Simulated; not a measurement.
The input, for the program:

```yaml
crystal:
  periodic: [false, false, false]
  atoms:
    - {symbol: C, position_ang: [0.000000, 0.000000, 1.759414]}
    - {symbol: Mg, position_ang: [0.000000, 0.000000, -1.455585]}
    - {symbol: H, position_ang: [0.000000, 0.000000, 2.848198]}
    - {symbol: H, position_ang: [0.000000, 0.000000, -3.152027]}
basis:
  gaussian: {orbitals: 6-31G}
magnetization: {spin_polarized: true, initial_magnetization: 2}
hamiltonian: {xc: {name: B2PLYP}}
correlation: {electrons: outside_noble_gas}
```

```sh
$ dft run in.yaml --threads 1 --pin off --events-out ev --progress --plain --max-ram 2393MiB
```

Log:

```
323 factors; integrals over basis functions are off by at most 3.0e-4 eV
mean field evaluation 1: about -6498.1127 eV, gradient 1.6e1 eV
mean field evaluation 2: about -6498.1188 eV, gradient 1.6e1 eV
mean field evaluation 4: about -6500.5235 eV, gradient 2.2e0 eV
mean field evaluation 8: about -6500.8016 eV, gradient 1.8e-1 eV
mean field evaluation 16: about -6500.8022 eV, gradient 8.2e-4 eV
mean field evaluation 32: about -6497.8244 eV, gradient 4.3e0 eV
mean field evaluation 64: about -6499.5443 eV, gradient 8.7e0 eV
mean field -6500.80216600 eV, -238.9000731984 hartree, gradient 4.0e-6 eV, S^2 2.335802; 2 other end points of the search recorded, 0 dependent functions left out
6 core orbitals not correlated: weight in the atoms' cores, before any rotation towards them, 1.000 or more for the frozen orbitals, at most 0.000 for the correlated occupied ones
reference -6500.80231078 eV, -238.9000785190 hartree; 5, 3 occupied and 15, 17 virtual orbitals, 323 factors
second order -2.37536986 eV of doubles, -0.00000000 eV of singles
Total energy: -6501.44366064 eV, -238.9236476917 hartree
```

Ran on 1 thread of Arm Neoverse V1, shared host: 2 s wall, 0.17 GiB peak host memory.
